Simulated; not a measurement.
System: C2H4N, charge -1, multiplicity 1. It need not be the lowest isomer of its formula. Whether it binds its extra electron was not tested at this geometry. 
Geometry from a B3LYP-D3(BJ)/def2-TZVP optimisation:
SMILES: C1C[N-]1
```xyz
7

C     -0.0006    -0.3118     0.7401
N      0.0294     0.9117     0.0034
C     -0.0193    -0.3058    -0.7423
H     -0.9158    -0.6450     1.2788
H     -0.9479    -0.6346    -1.2604
H      0.9048    -0.7036     1.2555
H      0.8726    -0.6932    -1.2837
```
Charge -1, spin multiplicity 1.

Parts of the frozen-core correlation energy in 6-31G (hartree). Frozen orbitals: 3; correlated occupied orbitals by spin: 9 and 9; virtual: 23 and 23. No spin-orbit coupling. Non-relativistic.

| term | value |
|---|---|
| reference (HF) | -132.29613 |
| MP2 opposite-spin | -0.22613 |
| MP2 same-spin | -0.06908 |
| CCSD correlation | -0.32117 |
| (T) | -0.00906 |
| T1 diagnostic | 0.015 |
| largest doubles amplitude | 0.045 |
